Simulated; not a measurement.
One composition, many first guesses: CH3O, drawn as [CH2]O. Multiplicity 2 throughout.

Start A:

```xyz
5

C     -0.3984     0.0724     0.2517
O      0.8223    -0.5216     0.1070
H     -1.2296    -0.5872     0.1140
H     -0.5017     1.1346     0.1336
H      1.3075    -0.0983    -0.6064
```
Charge 0, spin multiplicity 2.

Method: frozen-core MP2/def2-TZVP, unrestricted as run.

```tsv
	start	first stationary point	final structure	point group; torsions H3-C1-O2-H5 (°)	ΔE (kcal/mol)
A	torsions set: H3-C1-O2-H5 = 120 deg	minimum	same bonds	C1; 175	0.0
B	flat 2D drawing taken as the geometry	first-order saddle (Cs; mode on H; against the end: another conformation, H–C–O–H torsions 0/180° against 25/175°)	same bonds	C1; 175	0.0
C	torsions set: H3-C1-O2-H5 = 0 deg	minimum	same bonds	C1; -25	0.0
D	torsions set: H3-C1-O2-H5 = 60 deg	minimum	same bonds	C1; 25	0.0
E	torsions set: H3-C1-O2-H5 = 90 deg	minimum	same bonds	C1; -175	0.0
F	torsions set: H3-C1-O2-H5 = -60 deg	minimum	same bonds	C1; -25	0.0
G	reference geometry (rough xTB geometry)	minimum	same bonds	C1; 175	0.0
H	torsions set: H3-C1-O2-H5 = 180 deg	minimum	same bonds	C1; 175	0.0
```

A symmetric start tends to keep its symmetry and may stop on a saddle point; such points were followed down their imaginary modes. ΔE is the electronic energy of the final structure above the lowest one found. Bonds are judged by distance (1.2 times the sum of covalent radii, 1.32 for bridging hydrogen, 1.5 where pieces are held stiffly; atoms across a flat four-ring of two O, N, S or halogen bridges, and doubly bridged s-block atoms, are not joined). An optimiser finds the nearest stationary point, so a lower structure may exist.
